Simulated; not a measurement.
# Cost against result

Saddle point of CH6FN3, singlet (CH₅N₃ ([NH][C]([NH2])[NH2]) + HF → CH₅N₃ ([NH][C]([NH2])[NH2]) + HF; bonds formed: H1–F7, N5–H6; bonds broken: H1–N2, H6–F7), PBE0-D4/def2-TZVP structure:

H1  (0.444, -1.485, 0.788)
N2  (0.435, -1.086, -0.238)
C3  (-0.009, 0.156, -0.243)
N4  (0.017, 0.917, -1.370)
N5  (-0.457, 0.633, 0.902)
H6  (-0.283, -0.089, 1.713)
F7  (0.171, -1.343, 2.155)
H8  (0.884, -1.470, -1.049)
H9  (-0.561, 1.738, -1.389)
H10  (0.098, 0.438, -2.250)
H11  (-0.739, 1.591, 0.983)
(Å)

Barriers are electronic and count from the start structure reached by relaxing down the imaginary mode.

Basis: as named in each row; cores frozen in the correlated methods. B3LYP uses VWN-RPA correlation. Extrapolation: Hartree–Fock as exp(−7.88 √X), correlation as X^−2.97.

Times are rough, for one single point on 4 threads of a shared host (Oxide Virtual Turin-like).

The estimate by CCSD(T) at an estimated basis limit (MP2 extrapolated from triple and quadruple zeta, plus CCSD(T) − MP2 in triple zeta) is 7.71 kcal/mol.

```csv
method,basis,time (s),barrier (kcal/mol),method less estimate
HF,STO-3G,under 1,35.83,28.12
PBE-D4,STO-3G,under 1,-0.79,-8.50
SPW92,def2-SVP,under 1,-0.25,-7.97
B3LYP-D4,6-31G,under 1,-2.71,-10.42
PBE-D4,def2-SVP,under 1,4.25,-3.47
PBE0-D4,def2-SVP,under 1,5.99,-1.72
SPW92,def2-TZVPP,1,-0.20,-7.91
PBE-D4,def2-TZVPP,1,4.37,-3.35
BLYP-D4,def2-TZVPP,1,5.43,-2.28
B3LYP-D4,def2-TZVPP,2,6.29,-1.42
BHLYP-D4,def2-TZVPP,2,7.81,0.09
PBE0-D4,def2-TZVPP,2,5.88,-1.84
wB97M-V,def2-SVP,2,7.26,-0.45
r2SCAN-D4,def2-TZVPP,2,5.12,-2.59
CAM-B3LYP-D4,def2-TZVPP,2,5.67,-2.04
r2SCAN0-D4,def2-TZVPP,2,6.34,-1.37
B2PLYP,def2-TZVPP,4,7.17,-0.54
PBE-QIDH,def2-TZVPP,4,7.22,-0.49
wB97X-V,def2-TZVPP,4,6.84,-0.87
B97M-V,def2-TZVPP,4,7.75,0.04
RPA on PBE,def2-TZVPP,4,9.38,1.66
wB97M-V,def2-TZVPP,4,7.22,-0.49
CCSD(T),def2-SVP,5,10.88,3.17
MP2,def2-QZVPP,14,7.55,-0.17
CCSD(T),def2-TZVPP,81,9.03,1.31
```

All methods are single points on the PBE0-D4 structures; a negative value means that the method puts the saddle structure below the start.

T1 diagnostic: at most 0.014.

Labels in which every atom is bracketed show which atoms are joined, not bond orders.
